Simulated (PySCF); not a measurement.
# SiH2F− (SMILES F[SiH2-]): CCSDTQ/STO-3G

Aim: the energy change on altering one bond length of SiH2F− at CCSDTQ/STO-3G, from 2 runs. The job is set up through a Python script.

The results are computed with PySCF 2.14.0.

9 further runs of the same task are left out: 9 set aside as unsound or not needed.

## 1. The system as given

SiH2F− has 4 atoms, charge -1, and is taken as a singlet. SMILES: `F[SiH2-]`. Geometry: relaxed at GFN2-xTB.

Bond lengths: F1–Si2 1.722 Å, Si2–H3 1.529 Å, Si2–H4 1.529 Å. Angles: F1–Si2–H3 96.1°, F1–Si2–H4 96.1°, H3–Si2–H4 99.3°.

## 2. The energy at CCSDTQ/STO-3G

The input, job.py:

```python
from pyscf import gto, scf, cc

molecule = gto.M(
    atom='''
F    1.224230   0.690850  -0.383870
Si  -0.114010  -0.391590  -0.440070
H   -1.185360   0.658330  -0.143280
H    0.075140  -0.957590   0.967210
''',
    max_memory=1860,
    spin=0,
    basis='sto-3g',
    verbose=4,
    charge=-1,
)

hf = scf.RHF(molecule)
hf.conv_tol = 1e-10
hf.kernel()
if not hf.converged:
    hf = hf.newton().run(hf.mo_coeff, hf.mo_occ)

mycc = cc.CCSDTQ(hf, frozen=6)
mycc.kernel()
etot = mycc.e_tot
print('E = %.10f Eh' % etot)
```

Run with:

```bash
OMP_NUM_THREADS=1 python job.py
```

The program printed:

```text
PySCF version 2.14.0

[INPUT] num. atoms = 4
[INPUT] num. electrons = 26
[INPUT] charge = -1
[INPUT] spin (= nelec alpha-beta = 2S) = 0
[INPUT] symmetry False subgroup None
[INPUT] Mole.unit = angstrom
[INPUT] Symbol           X                Y                Z      unit          X                Y                Z       unit  Magmom
[INPUT]  1 F      1.224230000000   0.690850000000  -0.383870000000 AA    2.313459413476   1.305517293156  -0.725409167437 Bohr   0.0
[INPUT]  2 Si    -0.114010000000  -0.391590000000  -0.440070000000 AA   -0.215447675462  -0.739997853118  -0.831611775637 Bohr   0.0
[INPUT]  3 H     -1.185360000000   0.658330000000  -0.143280000000 AA   -2.240005759014   1.244063399585  -0.270759959128 Bohr   0.0
[INPUT]  4 H      0.075140000000  -0.957590000000   0.967210000000 AA    0.141994021000  -1.809582839622   1.827762004941 Bohr   0.0

[... 44 lines left out ...]
converged SCF energy = -384.588154820772
[... 24 lines left out ...]
Init t2, MP2 energy = -384.632273705768  E_corr(MP2) -0.044118884996
[... 16 lines left out ...]
RCCSDTQ converged
[... 3 lines left out ...]
E = -384.6512474227 Eh
```

It took 2.2 s on 1 thread of Arm Neoverse V2, shared host; peak memory 0.11 GiB.

## 3. The distorted shape

The input, start.xyz:

```xyz
4
FH2Si
F      2.081299    -0.149075    -0.621299
Si     0.743059    -1.231515    -0.677499
H     -1.185360     0.658330    -0.143280
H      0.932209    -1.797515     0.729781
```

The input, job.py:

```python
from pyscf import gto, cc

system = gto.M(
    atom='start.xyz',
    verbose=4,
    max_memory=1860,
    basis='sto-3g',
    charge=-1,
)

calc0 = system.RHF()
calc0.conv_tol = 1e-10
calc0.kernel()
if not calc0.converged:
    calc0 = calc0.newton().run(calc0.mo_coeff, calc0.mo_occ)

mycc = cc.CCSDTQ(calc0, frozen=6)
mycc.kernel()
e_tot = mycc.e_tot
print(f'total energy: {e_tot:.8f} hartree')
```

Run with:

```bash
OMP_NUM_THREADS=1 python job.py
```

The program printed:

```text
PySCF version 2.14.0

[INPUT] num. atoms = 4
[INPUT] num. electrons = 26
[INPUT] charge = -1
[INPUT] spin (= nelec alpha-beta = 2S) = 0
[INPUT] symmetry False subgroup None
[INPUT] Mole.unit = angstrom
[INPUT] Symbol           X                Y                Z      unit          X                Y                Z       unit  Magmom
[INPUT]  1 F      2.081299000000  -0.149075000000  -0.621299000000 AA    3.933085093331  -0.281710922020  -1.174084951466 Bohr   0.0
[INPUT]  2 Si     0.743059000000  -1.231515000000  -0.677499000000 AA    1.404178004393  -2.327226068294  -1.280287559667 Bohr   0.0
[INPUT]  3 H     -1.185360000000   0.658330000000  -0.143280000000 AA   -2.240005759014   1.244063399585  -0.270759959128 Bohr   0.0
[INPUT]  4 H      0.932209000000  -1.797515000000   0.729781000000 AA    1.761619700855  -3.396811054798   1.379086220911 Bohr   0.0

[... 46 lines left out ...]
converged SCF energy = -384.416694608865
[... 24 lines left out ...]
Init t2, MP2 energy = -384.485029760691  E_corr(MP2) -0.068335151826
[... 21 lines left out ...]
RCCSDTQ converged
[... 3 lines left out ...]
total energy: -384.51654819 hartree
```

Wall time 2.9 s (1 thread of Arm Neoverse V2, shared host); peak memory 0.12 GiB.

## 4. Outcome

Level: CCSDTQ/STO-3G, 6 core orbitals frozen.

| quantity | value |
| --- | --- |
| first shape: total energy | -384.65125 Eh |
| first shape: HOMO energy (Hartree–Fock orbitals) | 3.37 eV |
| first shape: LUMO energy (Hartree–Fock orbitals) | 21.60 eV |
| first shape: HOMO–LUMO gap (to an unbound level, set by the basis) | 18.23 eV |
| first shape: correlation energy (6 core orbitals frozen) | -63.1 mEh |
| first shape: T1 diagnostic | 0.009 |
| distorted shape: total energy | -384.51655 Eh |
| distorted shape: HOMO energy (Hartree–Fock orbitals) | 3.91 eV |
| distorted shape: LUMO energy (Hartree–Fock orbitals) | 13.23 eV |
| distorted shape: HOMO–LUMO gap (to an unbound level, set by the basis) | 9.32 eV |
| distorted shape: correlation energy (6 core orbitals frozen) | -99.9 mEh |
| distorted shape: T1 diagnostic | 0.050 |
| energy change with the Si2–H3 bond stretched from 1.529 to 2.752 Å | 3.665 eV |

With the Si2–H3 bond stretched from 1.529 to 2.752 Å the energy rises by 3.67 eV (354 kJ/mol). The first shape isn't relaxed at this level, so the change isn't measured from a minimum. The minimal basis adds a large error of its own. The HOMO (first shape) lies at positive energy, 3.37 eV: the electron is unbound at this level or held by a compact basis; values depend on the basis. Mulliken charges (distorted shape) of the mean-field density run from -0.63 on H3 to +0.34 on Si2. The HOMO (distorted shape) lies at positive energy, 3.91 eV: the electron is unbound at this level or held by a compact basis; values depend on the basis.
